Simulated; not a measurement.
System: CN, charge 0, multiplicity 2. SMILES: [N][C]
Geometry: optimised at B3LYP-D3(BJ)/def2-TZVP.

Quantity: atomisation energy (electronic, to ground-state atoms), in kcal/mol. Cores are frozen in the correlated levels unless marked. UHF or UKS for open shells. Spin-orbit coupling is left out. No relativistic terms. The coupled-cluster limit lacks core correlation, which all-electron functionals hold. CBS(X,Y): correlation extrapolated as X^-3; Hartree-Fock from the larger set (for Q and 5 zeta extrapolated as (X+1)exp(-9√X)).

```
level                                       program  atomisation energy (kcal/mol)
-----------------------------------  --------------  -----------------------------
BLYP-D3(BJ)/def2-TZVPD              unnamed + dftd3                          191.7
B3LYP/def2-TZVPD                            unnamed                          179.2
BHLYP/def2-TZVPD                            unnamed                          157.3
PBE-QIDH/def2-TZVPD                         unnamed                          171.2
MP2/def2-QZVPPD                             unnamed                          166.0
RI-MP2/cc-pVTZ                              unnamed                          161.0
RI-MP2/CBS(def2-TZVPPD,def2-QZVPPD)         unnamed                          168.4
CCSD(T)/STO-3G                              unnamed                          144.2
CCSD(T)/def2-QZVPPD                         unnamed                          174.7
CCSD(T)/CBS(cc-pVQZ,cc-pV5Z)                unnamed                          178.1
```

The UHF reference is spin-contaminated (<S^2> 0.37 over the pure value in the largest basis). The T1 diagnostic of CCSD in the largest basis is 0.086, which is high, so the coupled-cluster rows are less sure than usual.
